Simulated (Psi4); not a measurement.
# H2O3 (trioxidane) at revPBE/cc-pVTZ

Aim: the vertical singlet–triplet gap of H2O3 (trioxidane) at revPBE/cc-pVTZ, from 2 runs. 

The results are computed with Psi4 1.11.

## (1) Starting point

The species is H2O3 (5 atoms), meant as a singlet with charge 0. As SMILES, `OOO`. The shape is that of a PBE0-D4/def2-TZVP optimisation. This is one conformer, not always the lowest.

Bond lengths: O1–O2 1.402 Å, O2–O3 1.402 Å, O1–H4 0.969 Å, O3–H5 0.969 Å. Angles: O1–O2–O3 107.8°, O2–O1–H4 102.4°, O2–O3–H5 102.4°.

## (2) Energy and forces at revPBE/cc-pVTZ

File calc.dat:

```
memory 2.2 GB

molecule {
  O     -0.181130     1.089000    -0.266140
  O      0.631550    -0.044720    -0.410060
  O      0.061330    -1.080520     0.343910
  H     -0.888310     0.920970    -0.906370
  H      0.376540    -0.884730     1.238650
  units angstrom
  symmetry c1
}

set {
  basis cc-pVTZ
  puream true
  e_convergence 1e-09
  d_convergence 1e-08
  scf_type pk
  dft_radial_points 99
  dft_spherical_points 590
}

E, wfn = gradient("revpbe", return_wfn=True)
oeprop(wfn, "MULLIKEN_CHARGES", "LOWDIN_CHARGES", "WIBERG_LOWDIN_INDICES")
print_variables()
```

Launch:

```console
psi4 calc.dat calc.out -n 1
```

calc.out:

```text
[...]
  Running in c1 symmetry.
[...]
  Nuclear repulsion =   80.017886790618746
[...]
  Multiplicity = 1
[...]
  Nalpha       = 13
  Nbeta        = 13
[...]
    Number of basis functions: 118
[...]
   @RKS iter   1:  -226.57036709091227   -2.62696e-01   5.84844e-03 ADIIS/DIIS
[...]
   @RKS iter  11:  -226.72564816881143   -9.00968e-12   3.10450e-09 DIIS
[...]
    Orbital Energies [Eh]
    ---------------------
    Doubly Occupied:
       1A    -18.879283     2A    -18.826823     3A    -18.826820
       4A     -1.105126     5A     -0.950590     6A     -0.760841
       7A     -0.539491     8A     -0.442406     9A     -0.432488
      10A     -0.389941    11A     -0.275732    12A     -0.264122
      13A     -0.234900
[...]
  @RKS Final Energy:  -226.72564816881143
   => Energetics <=
    Nuclear Repulsion Energy =             80.0178867906187463
    One-Electron Energy =                -470.6799098506277232
    Two-Electron Energy =                 190.2617863519665775
    DFT Exchange-Correlation Energy =     -26.3254114607690113
    Empirical Dispersion Energy =           0.0000000000000000
    VV10 Nonlocal Energy =                  0.0000000000000000
    Total Energy =                       -226.7256481688114320
[...]
 Multipole Moments:
 ------------------------------------------------------------------------------------
     Multipole            Electronic (a.u.)      Nuclear  (a.u.)        Total (a.u.)
 ------------------------------------------------------------------------------------
 L = 1.  Multiply by 2.5417464519 to convert [e a0] to [Debye]
 Dipole X            :          0.4513546           -0.7671202           -0.3157656
 Dipole Y            :         -0.0319559            0.0543230            0.0223671
 Dipole Z            :         -0.2930672            0.4980865            0.2050194
 Magnitude           :                                                    0.3771487
[...]
  -Total Gradient:
     Atom            X                  Y                   Z
    ------   -----------------  -----------------  -----------------
       1        0.007553982740    -0.027200486388    -0.007808478908
       2       -0.024694213691     0.001750747058     0.016032871919
       3        0.012840274406     0.025752087146    -0.005442907883
       4        0.007693544638     0.001543381350     0.006961845743
       5       -0.003394807166    -0.001845642852    -0.009742539593
[...]
  Mulliken Charges: (a.u.)
   Center  Symbol    Alpha    Beta     Spin     Total
       1     O     4.09422  4.09422  0.00000 -0.18844
       2     O     4.02603  4.02603  0.00000 -0.05205
       3     O     4.09422  4.09422  0.00000 -0.18844
       4     H     0.39277  0.39277  0.00000  0.21446
       5     H     0.39277  0.39277  0.00000  0.21447
   Total alpha = 13.00000, Total beta = 13.00000, Total charge = -0.00000
  Lowdin Charges: (a.u.)
   Center  Symbol    Alpha    Beta     Spin     Total
       1     O     3.89261  3.89261  0.00000  0.21479
[...]
```

Wall time 19 s (1 thread of AMD EPYC 9B45 (Zen 5), shared host); peak memory 0.69 GiB.

## (3) The triplet: the energy at U-revPBE/cc-pVTZ

File calc.in:

```
memory 2200 MB

molecule {
  0 3
  O
  O 1 r2
  O 2 r3 1 a3
  H 1 r4 2 a4 3 d4
  H 3 r5 2 a5 1 d5

  r2 = 1.402313
  r3 = 1.402321
  a3 = 107.838
  r4 = 0.968624
  a4 = 102.41694
  d4 = -81.61933
  r5 = 0.968633
  a5 = 102.41669
  d5 = -81.61954
  units angstrom
  symmetry c1
}

set {
  reference            uks
  puream               true
  e_convergence        1e-09
  d_convergence        1e-08
  scf_type             pk
  dft_radial_points    99
  dft_spherical_points 590
  maxiter              100
}

result, w = energy("revpbe/cc-pVTZ", return_wfn=True)
oeprop(w, "MAYER_INDICES", "DIPOLE", "LOWDIN_CHARGES")
```

Launch:

```console
psi4 -n 1 calc.in calc.out
```

calc.out:

```text
[...]
  Running in c1 symmetry.
[...]
  Nuclear repulsion =   80.017889178975153
[...]
  Multiplicity = 3
[...]
  Nalpha       = 14
  Nbeta        = 12
[...]
    Number of basis functions: 118
[...]
   @UKS iter   1:  -226.30107034380077    6.60085e-03   7.15567e-03 ADIIS/DIIS
[...]
   @UKS iter  14:  -226.53338998870183   -2.95586e-12   7.08063e-09 DIIS
[...]
   @S^2 Observed:                2.003256430E+00
[...]
    Orbital Energies [Eh]
    ---------------------
    Alpha Occupied:
       1A    -18.909666     2A    -18.804040     3A    -18.804033
       4A     -1.124278     5A     -0.950706     6A     -0.786371
       7A     -0.555126     8A     -0.471474     9A     -0.465570
      10A     -0.397428    11A     -0.301361    12A     -0.284177
      13A     -0.259748    14A     -0.046811
    Alpha Virtual:
      15A     -0.008925    16A      0.007948    17A      0.048153
      18A      0.329438    19A      0.355302    20A      0.430680
      21A      0.438918    22A      0.456652    23A      0.508895
      24A      0.523397    25A      0.572314    26A      0.582207
[...]
  @UKS Final Energy:  -226.53338998870183
   => Energetics <=
    Nuclear Repulsion Energy =             80.0178891789751532
    One-Electron Energy =                -470.4992988947245749
    Two-Electron Energy =                 190.3066003449640107
    DFT Exchange-Correlation Energy =     -26.3585806179164379
    Empirical Dispersion Energy =           0.0000000000000000
    VV10 Nonlocal Energy =                  0.0000000000000000
    Total Energy =                       -226.5333899887018276
  UHF NO Occupations:
  HONO-2 :   12  A 1.9994406
  HONO-1 :   13  A 1.0000000
[...]
 Multipole Moments:
 ------------------------------------------------------------------------------------
     Multipole            Electronic (a.u.)      Nuclear  (a.u.)        Total (a.u.)
 ------------------------------------------------------------------------------------
 L = 1.  Multiply by 2.5417464519 to convert [e a0] to [Debye]
 Dipole X            :          0.0000199           -0.0000091            0.0000108
 Dipole Y            :          0.6209683           -0.7405007           -0.1195325
 Dipole Z            :          0.4524410           -0.5396046           -0.0871637
 Magnitude           :                                                    0.1479375
[...]
```

It took 21 s on 1 thread of AMD EPYC 9B45 (Zen 5), shared host; peak memory 0.69 GiB.

## (4) Results

At revPBE/cc-pVTZ:

```
                                        quantity          value
                           singlet: total energy  -226.72565 Eh
                          singlet: dipole moment         0.96 D
                            singlet: HOMO energy       -6.39 eV
                            singlet: LUMO energy       -0.66 eV
                          singlet: HOMO–LUMO gap        5.74 eV
               singlet: largest force on an atom     1.517 eV/Å
                           triplet: total energy  -226.53339 Eh
                          triplet: dipole moment         0.38 D
     triplet: HOMO energy (highest over α and β)       -1.27 eV
                                   triplet: ⟨S²⟩          2.003
vertical energy of the triplet above the singlet       5.232 eV
```

At this shape the triplet lies 5.23 eV (121 kcal/mol) above the singlet. The largest force (singlet) is 1.52 eV/Å: the shape isn't a stationary point for this species at this level. Mulliken charges (singlet) run from -0.19 on O1 to +0.21 on H5; they depend strongly on the basis.
